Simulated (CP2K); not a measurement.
# A workflow on C4H7N (SMILES C=CC(=C)N), part 2 of 4

CP2K 2026.2. The steps go on from the part before.

### 3 The doublet cation: energy and gradient at MNDOD (run 2)

calc.inp reads:

```
&global
 project_name calc
 run_type ENERGY_FORCE
 print_level MEDIUM
&end global

&force_eval
 method QS
 &dft
  charge 1
  multiplicity 2
  uks T
  ! Quickstep
  &qs
   method MNDOD
   eps_default 1.0E-10
   &se
    &coulomb
     cutoff [angstrom] 50
     rc_range [angstrom] 0
    &end coulomb
    &exchange
     cutoff [angstrom] 50
     rc_range [angstrom] 0
    &end exchange
   &end se
  &end qs
  &poisson
   periodic NONE
   poisson_solver ANALYTIC
  &end poisson
  &scf
   scf_guess ATOMIC
   eps_scf 1.0E-06
   max_scf 100
   &diagonalization
    algorithm STANDARD
   &end diagonalization
   &mixing
    method DIRECT_P_MIXING
    alpha 0.4
   &end mixing
  &end scf
  &print
   &moments
    periodic F
    reference COM
    max_moment 1
   &end moments
   &mo ON
    energies T
    occupation_numbers T
    ndigits 6
    &each
     qs_scf 0
    &end each
    add_last NUMERIC
   &end mo
   &hirshfeld OFF
   &end hirshfeld
  &end print
 &end dft
 &subsys
  &cell
   abc [angstrom] 12.8 10.9 11.7
   periodic NONE
  &end cell
  &coord
   SCALED T
   C    0.36997852   0.49319835   0.60554056
   C    0.46316656   0.53961606   0.57605226
   C    0.54415492   0.47529431   0.50784021
   C    0.62497219   0.41471294   0.55641868
   N    0.52620008   0.47483110   0.38720098
   H    0.31385398   0.54462789   0.65660081
   H    0.34280375   0.40211000   0.58153722
   H    0.48562062   0.63204945   0.60355654
   H    0.63446578   0.40797450   0.64862782
   H    0.68614602   0.36795055   0.50874432
   H    0.50141359   0.55768147   0.36011620
   H    0.59229516   0.45716927   0.34339919
  &end coord
 &end subsys
 ! extra output
 &print
  &forces ON
  &end forces
 &end print
&end force_eval
```

Started as:

```bash
OMP_NUM_THREADS=1 cp2k.psmp calc.inp > calc.out
```

What it wrote, cut to the lines that bear on the results:

```text
CP2K| version string:                                       CP2K version 2026.2
[...]
 GLOBAL| Method name                                                        CP2K
[...]
 GLOBAL| Run type                                                   ENERGY_FORCE
[...]
                             - Atoms:                                         12
[...]
                             - Spherical basis functions:                     27
[...]
 Number of electrons:                                                         14
[...]
  *** SCF run converged in    42 steps ***
  Core-core repulsion energy [eV]:                           2042.64606555143996
  Core Hamiltonian energy [eV]:                             -1230.34411690540128
  Two-electron integral energy [eV]:                        -3241.38157254280350
  Electronic energy [eV]:                                   -2851.03490317680280
  Total energy [eV]:                                         -808.38883762536295
  Atomic reference energy [eV]:                               818.27015979667442
  Heat of formation [kcal/mol]:                               227.86872062792722
[...]
 ENERGY| Total FORCE_EVAL ( QS ) energy [hartree]            -29.707744445736047
[...]
```

Run time: 1.2 s. Hardware: 1 thread of AMD EPYC 7R43 (Zen 3), shared host; peak memory 0.18 GiB.

(Part 2 of 4 ends here.)
